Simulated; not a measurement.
in.yaml

```yaml
crystal:
  periodic: [false, false, false]
  atoms:
    - {symbol: Ga, position_ang: [-0.000002, -0.521534, 2.517171]}
    - {symbol: Si, position_ang: [-0.000013, -0.241379, -0.000032]}
    - {symbol: Ga, position_ang: [-0.000002, -0.521533, -2.517195]}
    - {symbol: H, position_ang: [0.000016, 1.284446, 0.000056]}
basis:
  gaussian: {orbitals: cc-pVDZ}
magnetization: {spin_polarized: true, initial_magnetization: 1}
correlation: {method: ccsd, electrons: outside_noble_gas}
scf: {lower_state_search: off}
frozen_core: true
```

```sh
$ dft run in.yaml --threads 1 --pin off --events-out ev --progress --plain --max-ram 2393MiB
```

**Question.** One thing in this input was set wrong on purpose, beside settings that are merely unusual. What is the gravest fault, and what does the program do?

**Answer.** Unknown input key. How the run ends: refused.
```
Error: YAML parse error: error: line 13 column 1: unknown field `frozen_core`, expected one of crystal, accuracy, basis, kpoints, hamiltonian, magnetization, projection, total_charge, correlation, batch, efield, external_charges, scf, relax, neb, saddle, md, ramp, phonons, dielectric, real_time, elastic, magnetic_configurations, gw, evaluate, workflow, output, checkpoint, execution
  --> <input>:13:1
   |
11 | correlation: {method: ccsd, electrons: outside_noble_gas}
12 | scf: {lower_state_search: off}
13 | frozen_core: true
   | ^ unknown field `frozen_core`, expected one of crystal, accuracy, basis, kpoints, hamiltonian, magnetization, projection, total_charge, correlation, batch, efield, external_charges, scf, relax, neb, saddle, md, ramp, phonons, dielectric, real_time, elastic, magnetic_configurations, gw, evaluate, workflow, output, checkpoint, execution
```

The CCSD/cc-pVDZ run behind this (4 atoms in its input) lasted 0.03 s of wall time on one thread of Intel Xeon at 2.6 GHz. The host was shared, so the time is rough. The program was a development build.
